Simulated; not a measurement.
Which method gave which barrier?

Saddle point of CHF3, closed shell (CF₂ + HF → CHF₃ ([F][CH]([F])[F]); bonds formed: C1–H4, C1–F5; bonds broken: H4–F5), PBE0-D4/def2-TZVP structure:

| atom | x (Å) | y (Å) | z (Å) |
| --- | --- | --- | --- |
| C1 | -0.0844 | -0.1970 | -0.4090 |
| F2 | -0.0886 | -1.4155 | -0.0277 |
| F3 | 1.0265 | 0.0760 | -0.9761 |
| H4 | -0.7157 | 0.6477 | 0.1770 |
| F5 | -0.1377 | 0.8888 | 1.2358 |

Computed with an electronic-structure code (basis: def2-TZVPP, with def2-QZVPP for the basis limit); correlated methods freeze the cores. B3LYP uses VWN-RPA correlation. Extrapolation: Hartree–Fock as exp(−7.88 √X), correlation as X^−2.97. Four methods, as single points on the PBE0-D4 structures, gave these electronic barriers from the start structure: 28.1, 80.6, 109.2, 161.3 kJ/mol.

Problem. The methods were, in alphabetical order, B3LYP-D4, BHLYP-D4, HF, SPW92. Which gave which? (A judgement: the text doesn't fix the answer.)

Solution. The calculation gives: SPW92 28.1; B3LYP-D4 80.6; BHLYP-D4 109.2; HF 161.3 kJ/mol. For comparison, CCSD(T) at an estimated basis limit (MP2 extrapolated from triple and quadruple zeta, plus CCSD(T) − MP2 in triple zeta) gives 103.1 kJ/mol.

The T1 diagnostic stays at or below 0.020.

Labels in which every atom is bracketed show which atoms are joined, not bond orders.

For scale, one of the runs: CCSD(T)/def2-TZVPP, 138 basis functions, launched by `dft run in.yaml --threads 2 --pin off --events-out ev --progress --plain --max-ram 4352MiB`. The run took 19 s on 2 CPU threads (shared host), with 0.9 GiB of host memory at its peak.
